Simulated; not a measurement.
Pulling on the C1–H2 bond in CH (multiplicity 2 held). Energies count from the point at 1.124 Å.


Restricted levels (R-, RO-) in cc, def2 and unpolarised 6-31G sets keep to the state of the molecule at rest. Unrestricted levels (U-) break spin symmetry where that is lower. Full CI gives the lowest state of the spin. Curves can end on different states.

Frozen-core correlation.

Programs: an electronic-structure code (Gaussian orbitals).

The comparison value is 3.277 eV (FCI/cc-pVDZ). Full CI is exact for the correlated electrons in its own basis alone.

Q: Order these levels by the size of their error in the energy at R = 4.494 Å, against full CI in the same basis, smallest first: U-CCSD(T)/cc-pVDZ, RO-HF/cc-pVDZ, U-SCS-MP2/cc-pVDZ, U-MP2/cc-pVDZ, U-CCSD/cc-pVDZ. Give each level's value less the comparison value.

A: U-CCSD(T)/cc-pVDZ (-0.016 eV), U-CCSD/cc-pVDZ (-0.042 eV), U-SCS-MP2/cc-pVDZ (-0.199 eV), U-MP2/cc-pVDZ (-0.261 eV), RO-HF/cc-pVDZ (5.094 eV)

Doubts at one or more of the structures used: a spin-contaminated determinant (U-CCSD(T)/cc-pVDZ, U-SCS-MP2/cc-pVDZ, U-MP2/cc-pVDZ, U-CCSD/cc-pVDZ); T1 above 0.05 (U-CCSD(T)/cc-pVDZ, U-CCSD/cc-pVDZ); a restricted determinant that unrestricted orbitals would lower (RO-HF/cc-pVDZ).

The program is a quantum-chemistry and plane-wave code.
